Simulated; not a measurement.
**FHMg: composite energy at a relaxed geometry**

The task is a composite energy at a relaxed geometry, for FHMg.

All numbers are computed with an electronic-structure code, driven from Python. The levels of theory stand in the script.

### Step 1. Starting point

Bond lengths: F1–Mg2 1.897 Å, Mg2–H3 1.744 Å. Angles: F1–Mg2–H3 179.2°.

fhmg.xyz, read by the script:

```xyz
3

F    -1.46890    0.84180   -0.72090
Mg    0.03870   -0.03870    0.01990
H     1.41930   -0.86800    0.68780
```

### Step 2. Script

Input file run_composite.py:

```python
"""Relax FHMg cheaply, then refine its energy."""

import dft
import numpy as np

mol = dft.Crystal.molecule_from_extxyz("fhmg.xyz")

base = (
    mol.calculation()
    .basis(gaussian="def2-SVP")
    .functional("r2scan")
)
symbols = [site.symbol for site in mol.cartesian_sites]
start = np.array([site.position_ang for site in mol.cartesian_sites], dtype=float)
r = base.relax(force_tolerance=0.01).run().report
end = np.array(r["positions_ang"])
print("final positions (A) and the move of each atom")
for symbol, xyz, old in zip(symbols, end, start):
    print(f"{symbol:2s} {xyz[0]:10.5f} {xyz[1]:10.5f} {xyz[2]:10.5f}   {np.linalg.norm(xyz - old):7.4f}")

minimum = dft.Crystal.molecule()
for symbol, place in zip(symbols, end):
    minimum = minimum.atom(symbol, place.tolist())
at_minimum = minimum.calculation()
# MP2 carried to the larger basis, plus the small-basis difference CCSD(T) - MP2
level = lambda method, basis: at_minimum.basis(gaussian=basis).correlation(method).run().report
small, large, cluster = level("mp2", "cc-pVDZ"), level("mp2", "cc-pVTZ"), level("ccsd_t", "cc-pVDZ")
corr = lambda each: (each["free_energy_ev"] - each["reference_energy_ev"]) / 27.211386246
mp2_limit = (27 * corr(large) - 8 * corr(small)) / 19
pieces = {"HF / cc-pVTZ": large["reference_energy_ev"] / 27.211386246, "MP2 correlation, DZ-TZ limit": mp2_limit, "CCSD(T) - MP2 / cc-pVDZ": corr(cluster) - corr(small)}
for name, value in pieces.items():
    print(f"{name:32s} {value:14.6f} Ha")
print(f"{'sum':32s} {sum(pieces.values()):14.6f} Ha")
print("T1 diagnostic", round(cluster["correlation"]["coupled_cluster"]["t1_diagnostic"], 4))
```

### Step 3. The calls as engine input

The package turns the script's settings into the engine's input (first run):

```yaml
crystal:
  periodic: [false, false, false]
  atoms:
    - { symbol: F, position_ang: [-1.4689, 0.8418, -0.7209] }
    - { symbol: Mg, position_ang: [0.0387, -0.0387, 0.0199] }
    - { symbol: H, position_ang: [1.4193, -0.868, 0.6878] }
basis:
  gaussian:
    orbitals: def2-SVP
hamiltonian:
  xc: r2scan
relax:
  f_tol: 0.01
```

### Step 4. Running it

Command:

```bash
$ python run_composite.py
```

Output:

```text
final positions (A) and the move of each atom
F    -1.38333    0.79478   -0.67751    0.1068
Mg    0.01606   -0.03273    0.00546    0.0275
H     1.35637   -0.82694    0.65885    0.0805
HF / cc-pVTZ                        -299.721776 Ha
MP2 correlation, DZ-TZ limit          -0.366224 Ha
CCSD(T) - MP2 / cc-pVDZ               -0.012104 Ha
sum                                 -300.100104 Ha
T1 diagnostic 0.0123
```

Run time: 8.2 s. Hardware: 1 thread of Arm Neoverse V1, shared host; peak memory 0.18 GiB.

### Step 5. The relaxation of run 0, step by step

Step by step:

```csv
step,energy from step 1 (eV),largest force component (eV/Å)
1,0.0000,1.6634
2,-0.1274,1.0222
3,-0.1662,0.2417
4,-0.1683,0.0131
5,-0.1683,0.0017
```

Step 1 is the start.

Before: Bond lengths: F1–Mg2 1.897 Å, Mg2–H3 1.744 Å. Angles: F1–Mg2–H3 179.2°.

After: Bond lengths: F1–Mg2 1.763 Å, Mg2–H3 1.689 Å. Angles: F1–Mg2–H3 179.9°.

Run 0 is this relaxation; the runs after it count from 1.

### Step 6. The engine's runs

From the records of these 3 runs:

```csv
run,basis,method,energy (eV),iterations in all,CPU time (s)
1,cc-pVDZ,mp2,-8160.9965,11,0.15
2,cc-pVTZ,mp2,-8164.7317,14,0.35
3,cc-pVDZ,ccsd_t,-8161.3259,16,0.39
```

### Step 7. Results

| quantity | value |
| --- | --- |
| T1 diagnostic | 0.0123 |
| composite energy | -300.100104 Ha |
| runs compared | 3 |

In words: All 3 runs converged, in 11 to 16 cycles. A T1 diagnostic under about 0.02 supports a single-reference treatment, as here. Run 0: The relaxation took 4 moves; the largest shift is 0.107 Å, of atom 1 (F). What to keep in mind:
- Total energies depend on the basis set; only differences at equal settings carry meaning.
- The sum leaves out core correlation, relativity, the Hartree-Fock basis error and zero-point energy; a DZ-TZ extrapolation is rough.
- Inner cores stay frozen, so this is valence correlation.
